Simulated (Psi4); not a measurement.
# BOF (fluoro(oxo)borane): HF/cc-pVTZ (density fitting)

What is the energy change on altering one bond length of BOF (fluoro(oxo)borane) at HF/cc-pVTZ (density fitting)? 

The calculation is run with Psi4 1.11.

3 further runs of the same task are left out: 2 that didn't finish, 1 set aside as unsound or not needed.

### 1 Starting point

The species is BOF (3 atoms), meant as a singlet with charge 0. SMILES: `O=BF`. Geometry: relaxed at PBE0-D4/def2-TZVP.

Bond lengths: O1–B2 1.206 Å, B2–F3 1.282 Å. Angles: O1–B2–F3 180.0°.

### 2 Energy and gradient at HF/cc-pVTZ (density fitting)

Contents of input.in:

```
memory 1600 mb

molecule {
  O      0.983100    -0.565100     0.479900
  B      0.020300    -0.011600     0.009900
  F     -1.003400     0.576800    -0.489800
  symmetry c1
}


e, wfn = gradient('scf/cc-pVTZ', return_wfn=True)
print_variables()
```

Run with:

```sh
$ psi4 -i input.in -o input.out -n 1
```

input.out:

```text
[...]
  Running in c1 symmetry.
[...]
  Nuclear repulsion =   51.438950129702292
[...]
  Multiplicity = 1
[...]
  Nalpha       = 11
  Nbeta        = 11
[...]
    Number of basis functions: 90
[...]
   @DF-RHF iter   1:  -199.02459931031990   -9.73520e-01   6.67158e-03 DIIS/ADIIS
[...]
   @DF-RHF iter  11:  -199.15541359307178   -2.01794e-12   3.26975e-09 DIIS
[...]
    Orbital Energies [Eh]
    ---------------------
    Doubly Occupied:
       1A    -26.393036     2A    -20.562490     3A     -7.715295
       4A     -1.706665     5A     -1.336611     6A     -0.852769
       7A     -0.765912     8A     -0.765912     9A     -0.633003
      10A     -0.523176    11A     -0.523176
[...]
  @DF-RHF Final Energy:  -199.15541359307178
   => Energetics <=
    Nuclear Repulsion Energy =             51.4389501297022917
    One-Electron Energy =                -377.6326388276750095
    Two-Electron Energy =                 127.0382751049009613
    Total Energy =                       -199.1554135930717848
[...]
 Multipole Moments:
 ------------------------------------------------------------------------------------
     Multipole            Electronic (a.u.)      Nuclear  (a.u.)        Total (a.u.)
 ------------------------------------------------------------------------------------
 L = 1.  Multiply by 2.5417464519 to convert [e a0] to [Debye]
 Dipole X            :          0.0000338            0.0000155            0.0000493
 Dipole Y            :         -0.0000018           -0.0000008           -0.0000027
 Dipole Z            :         -1.9456180            1.0067641           -0.9388539
 Magnitude           :                                                    0.9388539
[...]
  -Total Gradient:
     Atom            X                  Y                   Z
    ------   -----------------  -----------------  -----------------
       1       -0.000004250705     0.000000228721     0.035110729984
       2        0.000009687107    -0.000000521242    -0.015867197253
       3       -0.000005436402     0.000000292521    -0.019243532731
[...]
```

Run time: 2 s. Hardware: 1 thread of Intel Xeon 6975P-C (Granite Rapids), shared host; peak memory 0.23 GiB.

### 3 The distorted shape, same level

Contents of job.inp:

```
memory 1.6 GB

molecule geom {
  0 1
  O      0.801831    -0.476027     0.392286
  B     -0.022233    -0.000867    -0.028003
  F     -0.997826     0.647419    -0.553824
  symmetry c1
}


result, w = gradient('hf/cc-pVTZ', return_wfn=True)
print_variables()
```

Run with:

```sh
$ psi4 -n 1 job.inp job.out
```

job.out:

```text
[...]
  Running in c1 symmetry.
[...]
  Nuclear repulsion =   55.302458459065363
[...]
  Multiplicity = 1
[...]
  Nalpha       = 11
  Nbeta        = 11
[...]
    Number of basis functions: 90
[...]
   @DF-RHF iter   1:  -198.97733064142312   -7.33242e-01   6.88001e-03 DIIS/ADIIS
[...]
   @DF-RHF iter  11:  -199.09974804173996   -7.38964e-13   1.80397e-09 DIIS
[...]
    Orbital Energies [Eh]
    ---------------------
    Doubly Occupied:
       1A    -26.365406     2A    -20.547935     3A     -7.656938
       4A     -1.679694     5A     -1.409126     6A     -0.824968
       7A     -0.747069     8A     -0.747069     9A     -0.657237
      10A     -0.575962    11A     -0.575896
[...]
  @DF-RHF Final Energy:  -199.09974804173996
   => Energetics <=
    Nuclear Repulsion Energy =             55.3024584590653632
    One-Electron Energy =                -385.2298103578897326
    Two-Electron Energy =                 130.8276038570844264
    Total Energy =                       -199.0997480417399572
[...]
 Multipole Moments:
 ------------------------------------------------------------------------------------
     Multipole            Electronic (a.u.)      Nuclear  (a.u.)        Total (a.u.)
 ------------------------------------------------------------------------------------
 L = 1.  Multiply by 2.5417464519 to convert [e a0] to [Debye]
 Dipole X            :          0.8077971           -0.5125590            0.2952381
 Dipole Y            :          1.2514412           -0.7358863            0.5155549
 Dipole Z            :         -0.0000000            0.0000000           -0.0000000
 Magnitude           :                                                    0.5941064
[...]
  -Total Gradient:
     Atom            X                  Y                   Z
    ------   -----------------  -----------------  -----------------
       1        0.267029304001     0.386947756268    -0.000000000000
       2       -0.272848113382    -0.388813059720     0.000000000000
       3        0.005818809381     0.001865303451    -0.000000000000
[...]
```

Wall time 2 s (1 thread of Intel Xeon 6975P-C (Granite Rapids), shared host); peak memory 0.23 GiB.

### 4 Results

At HF/cc-pVTZ (density fitting):

| quantity | value |
| --- | --- |
| first shape: total energy | -199.15541 Eh |
| first shape: dipole moment | 2.39 D |
| first shape: HOMO energy | -14.24 eV |
| first shape: LUMO energy | 2.98 eV |
| first shape: HOMO–LUMO gap | 17.22 eV |
| first shape: largest force on an atom | 1.805 eV/Å |
| distorted shape: total energy | -199.09975 Eh |
| distorted shape: dipole moment | 1.51 D |
| distorted shape: HOMO energy | -15.67 eV |
| distorted shape: LUMO energy | 3.31 eV |
| distorted shape: HOMO–LUMO gap | 18.98 eV |
| distorted shape: largest force on an atom | 24.425 eV/Å |
| energy change with the O1–B2 bond shortened from 1.206 to 1.040 Å | 1.515 eV |

What this shows: With the O1–B2 bond shortened from 1.206 to 1.040 Å the energy rises by 1.51 eV (146 kJ/mol). The first shape isn't relaxed at this level, so the change isn't measured from a minimum. The largest force (first shape) is 1.81 eV/Å: the shape isn't a stationary point for this species at this level.
